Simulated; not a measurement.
System: C$_{4}$H$_{11}$N, charge 0, multiplicity 1. 
Geometry from a B3LYP-D3(BJ)/def2-TZVP optimisation:
```
C
H 1 1.0982
C 1 1.5275 2 108.15
H 3 1.0891 1 110.93 2 -63.43
H 3 1.0920 4 108.77 1 -122.42
H 3 1.0941 4 107.91 5 -116.60
C 1 1.5279 2 107.95 3 120.60
H 7 1.0915 1 111.08 2 -61.66
H 7 1.0923 8 107.95 1 -122.68
H 7 1.0938 8 107.56 9 -116.06
C 1 1.5305 2 107.18 7 118.92
H 11 1.0947 1 108.75 2 174.88
H 11 1.1002 12 106.69 1 -117.01
N 11 1.4641 12 107.75 13 -121.87
H 14 1.0125 11 110.94 12 54.07
H 14 1.0140 15 107.02 11 -120.47
```
Charge 0, spin multiplicity 1.


Quantity: enthalpy of formation at 298 K (from the atomisation energy, B3LYP-D3(BJ)/def2-TZVP harmonic zero-point and thermal terms from the program, and the atoms' enthalpies of formation in the G2/97 table; no spin-orbit terms, and no core term in the frozen-core levels), in kcal/mol. Valence correlation only, unless marked. Open shells are spin-unrestricted. Spin-orbit coupling is left out. Non-relativistic. The coupled-cluster limit lacks core correlation, which all-electron functionals hold. CBS marks a two-point X^-3 extrapolation of the correlation energy; Hartree-Fock from the larger set.

Measured: -23.6 kcal/mol (CRC Handbook, as tabulated in the package chemicals); it holds spin-orbit and relativistic effects, and any other conformers, which these rows lack, and core correlation, which the frozen-core levels lack. This is an older compilation, not checked against later work.

```
level                                program  enthalpy of formation at 298 K (kcal/mol)  error against measurement
----------------------------  --------------  -----------------------------------------  -------------------------
HF/cc-pVTZ                           unnamed                                      357.2                      380.8
HF/cc-pVQZ                           unnamed                                      355.4                      379.0
BLYP-D4/def2-TZVPD           unnamed + dftd4                                      -16.7                        6.9
r2SCAN-D3(BJ)/def2-TZVPD     unnamed + dftd3                                      -19.7                        3.9
B3LYP/def2-TZVPD                     unnamed                                      -13.3                       10.3
PBE0-D4/def2-TZVP            unnamed + dftd4                                      -27.8                       -4.2
PBE0/def2-TZVP                       unnamed                                      -22.2                        1.4
PBE0/def2-TZVPD                      unnamed                                      -23.0                        0.6
r2SCANh/def2-TZVPD                   unnamed                                      -12.0                       11.6
MP2/CBS(cc-pVTZ,cc-pVQZ)             unnamed                                      -32.8                       -9.2
SCS-MP2/aug-cc-pVDZ                  unnamed                                       59.6                       83.2
CCSD/STO-3G                          unnamed                                      -48.1                      -24.5
CCSD/aug-cc-pVTZ                     unnamed                                       22.3                       45.9
CCSD/CBS(cc-pVTZ,cc-pVQZ)            unnamed                                       -1.4                       22.2
CCSD(T)/CBS(cc-pVTZ,cc-pVQZ)         unnamed                                      -20.7                        2.9
```
